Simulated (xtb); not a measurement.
xtb input (GFN2-xTB):

```bash
xtb mol.xyz --gfn 2 --ohess tight --chrg 1 --uhf 1
```
mol.xyz:
```
4

C     -0.02761945     0.03821873     0.57460143
C     -0.02796584     0.03467908    -0.63191066
H      0.03608933    -0.02202641    -1.71216692
H      0.03297221     0.00944189     1.69708866
```

End of the output:

```
optimized geometry written to: xtbopt.xyz

           -------------------------------------------------
          | TOTAL ENERGY               -4.589430522368 Eh   |
          | TOTAL ENTHALPY             -4.563756198307 Eh   |
          | TOTAL FREE ENERGY          -4.587950644394 Eh   |
          | GRADIENT NORM               0.000314768386 Eh/α |
          | HOMO-LUMO GAP               6.417489739206 eV   |
           -------------------------------------------------

------------------------------------------------------------------------
------------------------------------------------------------------------
 total:
 SCF:
 ANC optimizer:
 analytical hessian:
```
